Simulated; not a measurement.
Calculated with an electronic-structure code (gas phase, PBE0-D4/def2-TZVP geometries, no zero-point term in ΔE). CCSD(T)/CBS adds triple-zeta CCSD(T) − MP2 to the extrapolated MP2 energy (def2 sets, frozen cores). This one scheme is used for every species. DFT in def2-TZVPP. B3LYP here is the variant with VWN-RPA as its local correlation; programs differ in this. Each species was taken in one conformer, which may not be the lowest.

Reaction (substitution at a C–O bond): `NCOC=O` + `CCS` → `CCSCN` + `O=CO`

```
             level  ΔE (kJ/mol)  difference from CCSD(T)/CBS
           PBE0-D4        -14.5                         -0.1
          B3LYP-D4         -9.6                          4.8
           ωB97X-V         -8.4                          6.0
           ωB97M-V        -11.5                          2.9
               PBE        -10.7                          3.7
              PBE0        -10.7                          3.7
     HF/def2-TZVPP          4.8                         19.2
    MP2/def2-TZVPP        -17.1                         -2.7
SCS-MP2/def2-TZVPP        -11.3                          3.1
   CCSD/def2-TZVPP         -8.1                          6.3
CCSD(T)/def2-TZVPP        -10.0                          4.4
     HF/def2-QZVPP          4.8                         19.2
    MP2/def2-QZVPP        -19.6                         -5.2
SCS-MP2/def2-QZVPP        -13.9                          0.5
      HF/CBS(def2)          4.8                         19.2
     MP2/CBS(def2)        -21.5                         -7.1
       CCSD(T)/CBS        -14.4                            0
```

Largest T1 diagnostic among the species: 0.016.

In def2-TZVPP, CCSD(T) changes the Hartree–Fock value by −14.8 kJ/mol (the triples alone add −1.9 kJ/mol) and MP2 changes it by −21.9 kJ/mol. The D4 term adds −6.7 kJ/mol with B3LYP and −3.8 kJ/mol with PBE0; it sums over pairs of atoms, weighted by their polarisabilities, and B3LYP, whose exchange is more repulsive, gets the larger term.

CCSD(T)/CBS has its own doubt, a few kJ/mol and more with outer-core shells, so smaller differences from it don't rank the levels.

Wall-clock times of runs on species here (5 to 14 atoms): PBE0-D4/def2-TZVPP single point (4 runs), 1.6 to 3.8 s each on 2 to 4 threads; B97M-V/def2-TZVPP single point (3 runs), 3.7 to 7 s each on 2 to 4 threads; wB97M-V/def2-TZVPP single point (4 runs), 4.5 to 14 s each on 2 to 4 threads; PBE0-D4/def2-TZVP relaxation (4 runs), 11 to 39 s each on 2 to 4 threads; PBE0-D4/def2-TZVP vibrational analysis (3 runs), 50 to 99 s each on 2 to 4 threads; CCSD(T)/def2-QZVPP single point, 8 min on 2 threads. They ran on various AMD EPYC, Arm Neoverse and Intel Xeon processors. The hosts were shared, and the program was a development build.
